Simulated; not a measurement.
Born–Oppenheimer molecular dynamics of CH3NOS (7 atoms, charge 0, multiplicity 1). It goes on from the last frame of an earlier run, with new velocities.

The calculation used an electronic-structure code, RKS PBE-D4/def2-SVP.

| Item | Value |
| --- | --- |
| ensemble | NVT, Langevin thermostat |
| time step | 0.25 fs |
| steps asked | 150 |
| set temperature | 700 K |
| friction | 0.001 /fs |
| seed | 525766 |

Frames 1.25 fs apart, positions in Å, forces in eV/Å.

Velocities at 7.5 fs (Å/ps):

```
N -7.29 -1.01 6.90
C 8.92 11.22 2.54
O 1.05 0.53 -1.35
S -0.23 -3.31 -2.60
H -25.70 31.73 1.45
H 33.19 10.43 11.44
H -11.76 -55.15 -9.46
```

```xyz
7
Properties=species:S:1:pos:R:3:forces:R:3 time_fs=7.5 energy_less_start_eV=-0.072 T=626
N -1.170 0.732 -0.874 0.73 0.98 -0.36
C -0.448 -0.226 -0.180 0.51 0.54 -2.40
O 0.893 -0.180 -0.567 -0.37 -0.48 1.51
S -0.972 -1.528 0.649 -0.79 -0.45 1.14
H -2.152 1.072 -0.780 0.86 -1.10 0.52
H -0.625 1.353 -1.517 -0.27 -0.63 0.74
H 1.291 -0.918 0.027 -0.68 1.14 -1.14
7
Properties=species:S:1:pos:R:3:forces:R:3 time_fs=8.75 energy_less_start_eV=0.059 T=502
N -1.179 0.731 -0.866 0.80 1.80 -0.82
C -0.437 -0.212 -0.178 -0.07 -0.12 -1.98
O 0.894 -0.180 -0.568 -0.09 -0.98 1.74
S -0.973 -1.532 0.646 -0.55 -0.13 0.93
H -2.176 1.103 -0.774 1.67 -1.39 0.48
H -0.588 1.359 -1.497 -0.89 -0.92 1.05
H 1.271 -0.978 0.005 -0.86 1.73 -1.40
7
Properties=species:S:1:pos:R:3:forces:R:3 time_fs=10 energy_less_start_eV=0.057 T=495
N -1.188 0.733 -0.858 1.35 1.74 -0.78
C -0.426 -0.197 -0.178 -0.73 -0.80 -1.53
O 0.895 -0.181 -0.567 -0.12 -0.81 1.43
S -0.972 -1.536 0.643 -0.34 0.22 0.71
H -2.176 1.112 -0.760 1.57 -1.32 0.48
H -0.563 1.353 -1.460 -1.08 -0.68 0.82
H 1.239 -1.013 -0.037 -0.66 1.65 -1.15
7
Properties=species:S:1:pos:R:3:forces:R:3 time_fs=11.25 energy_less_start_eV=-0.027 T=582
N -1.195 0.737 -0.852 2.22 0.84 -0.32
C -0.415 -0.184 -0.180 -1.43 -1.43 -1.07
O 0.896 -0.182 -0.565 -0.39 0.10 0.70
S -0.972 -1.539 0.641 -0.15 0.55 0.49
H -2.156 1.100 -0.740 0.61 -0.89 0.55
H -0.556 1.336 -1.411 -0.76 0.04 0.13
H 1.197 -1.024 -0.095 -0.11 0.79 -0.49
7
Properties=species:S:1:pos:R:3:forces:R:3 time_fs=12.5 energy_less_start_eV=0.019 T=551
N -1.198 0.741 -0.845 3.18 -0.61 0.31
C -0.407 -0.173 -0.182 -2.01 -1.98 -0.64
O 0.896 -0.184 -0.563 -0.77 1.64 -0.23
S -0.971 -1.542 0.639 -0.02 0.84 0.30
H -2.126 1.075 -0.709 -0.98 -0.22 0.71
H -0.560 1.321 -1.360 -0.02 1.09 -0.80
H 1.153 -1.026 -0.161 0.61 -0.75 0.34
7
Properties=species:S:1:pos:R:3:forces:R:3 time_fs=13.75 energy_less_start_eV=0.142 T=417
N -1.199 0.746 -0.839 3.47 -1.57 0.73
C -0.401 -0.163 -0.186 -2.35 -2.42 -0.28
O 0.896 -0.184 -0.561 -0.87 2.72 -0.76
S -0.970 -1.545 0.636 0.06 1.04 0.14
H -2.111 1.047 -0.668 -1.91 0.19 0.83
H -0.566 1.322 -1.320 0.57 1.90 -1.43
H 1.114 -1.039 -0.222 1.03 -1.86 0.78
7
Properties=species:S:1:pos:R:3:forces:R:3 time_fs=15 energy_less_start_eV=0.062 T=492
N -1.195 0.748 -0.832 2.58 -1.07 0.72
C -0.398 -0.158 -0.189 -2.29 -2.72 -0.06
O 0.894 -0.182 -0.560 -0.44 1.91 -0.53
S -0.969 -1.547 0.634 0.09 1.13 0.04
H -2.124 1.020 -0.615 -1.04 0.03 0.59
H -0.567 1.350 -1.300 0.30 1.78 -1.24
H 1.090 -1.079 -0.271 0.81 -1.08 0.47
7
Properties=species:S:1:pos:R:3:forces:R:3 time_fs=16.25 energy_less_start_eV=-0.040 T=617
N -1.188 0.750 -0.825 1.37 0.34 0.46
C -0.397 -0.156 -0.193 -1.92 -2.85 0.03
O 0.892 -0.178 -0.559 0.13 0.19 -0.17
S -0.968 -1.550 0.632 0.06 1.12 -0.02
H -2.151 0.992 -0.553 0.60 -0.25 0.05
H -0.565 1.403 -1.296 -0.58 0.80 -0.43
H 1.081 -1.133 -0.314 0.34 0.64 0.07
7
Properties=species:S:1:pos:R:3:forces:R:3 time_fs=17.5 energy_less_start_eV=0.003 T=572
N -1.179 0.752 -0.817 0.47 1.59 0.21
C -0.399 -0.159 -0.196 -1.39 -2.81 0.02
O 0.889 -0.174 -0.558 0.52 -1.03 -0.07
S -0.966 -1.551 0.630 -0.01 1.04 -0.04
H -2.169 0.958 -0.491 1.68 -0.31 -0.45
H -0.572 1.468 -1.299 -1.29 -0.34 0.38
H 1.077 -1.179 -0.357 0.03 1.86 -0.05
7
Properties=species:S:1:pos:R:3:forces:R:3 time_fs=18.75 energy_less_start_eV=0.038 T=540
N -1.171 0.755 -0.809 -0.13 2.16 0.17
C -0.402 -0.164 -0.198 -0.85 -2.62 -0.07
O 0.887 -0.172 -0.557 0.69 -1.47 -0.18
S -0.964 -1.552 0.627 -0.12 0.95 -0.04
H -2.164 0.917 -0.434 1.92 -0.15 -0.76
H -0.599 1.528 -1.298 -1.47 -1.09 0.84
H 1.073 -1.197 -0.401 -0.04 2.23 0.04
7
Properties=species:S:1:pos:R:3:forces:R:3 time_fs=20 energy_less_start_eV=-0.059 T=605
N -1.163 0.760 -0.801 -0.24 2.01 0.21
C -0.405 -0.172 -0.201 -0.40 -2.30 -0.19
O 0.886 -0.171 -0.555 0.70 -1.15 -0.38
S -0.962 -1.552 0.625 -0.26 0.84 -0.01
H -2.129 0.876 -0.390 1.26 0.12 -0.74
H -0.646 1.571 -1.287 -1.17 -1.31 0.92
H 1.070 -1.183 -0.444 0.12 1.80 0.19
7
Properties=species:S:1:pos:R:3:forces:R:3 time_fs=21.25 energy_less_start_eV=-0.176 T=729
N -1.155 0.767 -0.793 -0.02 1.08 0.37
C -0.409 -0.183 -0.204 0.02 -1.83 -0.38
O 0.885 -0.172 -0.554 0.46 0.10 -0.58
S -0.960 -1.552 0.622 -0.40 0.70 0.03
H -2.077 0.836 -0.357 -0.10 0.39 -0.36
H -0.710 1.593 -1.264 -0.47 -0.83 0.57
H 1.070 -1.143 -0.484 0.51 0.39 0.35
```

Of the whole run (38 fs, mean temperature of the second half 632 K): A run of 0.037 ps of so small a system gives no equilibrium averages.

Time of the run: 3 min on 1 thread of Arm Neoverse V1, on a shared host, peak memory 0.093 GiB.
